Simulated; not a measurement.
in.yaml

```yaml
crystal:
  periodic: [false, false, false]
  atoms:
    - {symbol: As, position_ang: [0.000000, 0.000000, 0.000000]}
    - {symbol: Na, position_ang: [0.000000, 0.000000, 3.346000]}
basis:
  gaussian: {orbitals: STO-3G}
correlation: {active_space: {ras: {orbitals: [3, 0, 5], electrons: 6, max_holes: 2, max_particles: 2}, fixed_orbitals: true}}
scf: {lower_state_search: light}
output: {forces: true}
```

```sh
$ dft run in.yaml --threads 1 --pin off --events-out ev --progress --plain --max-ram 2393MiB
```

The program prints:

```
252 factors; integrals over basis functions are off by at most 7.4e-5 eV
mean field evaluation 1: about -64460.8565 eV, gradient 1.2e1 eV
mean field evaluation 2: about -64460.8576 eV, gradient 1.2e1 eV
mean field evaluation 4: about -64461.4308 eV, gradient 7.2e-1 eV
mean field evaluation 8: about -64461.4375 eV, gradient 5.4e-4 eV
mean field evaluation 16: about -64461.4375 eV, gradient 3.4e-7 eV
mean field -64461.43746367 eV, -2368.9141332584 hartree, gradient 4.3e-6 eV, S^2 0.000000; 4 other end points of the search recorded, 0 dependent functions left out
reference -64461.43746367 eV, -2368.9141332584 hartree; 22, 22 occupied and 5, 5 virtual orbitals, 252 factors
state -64462.26311162 eV, -2368.9444752609 hartree
the calculation of the forces begins
Total energy: -64462.26311162 eV, -2368.9444752609 hartree
Atom 0 at     0.000000     0.000000     0.000000 Å, force    -0.000000    -0.000000     3.294153 eV/Å
Atom 1 at     0.000000     0.000000     3.346000 Å, force     0.000000     0.000000    -3.294153 eV/Å
Dipole moment:     0.000000     0.000000     2.661100 e Å
```

Natural occupations: 1.9996 1.9911 1.1553 0.8452 0.0086 0.0001 0.0000 0.0000.

Forces (eV/Å):
```
As   0.000  0.000  3.294
Na   0.000  0.000 -3.294
```

Ran on 1 thread of AMD EPYC 7B13, shared host: 0.24 s wall, 0.08 GiB peak host memory.
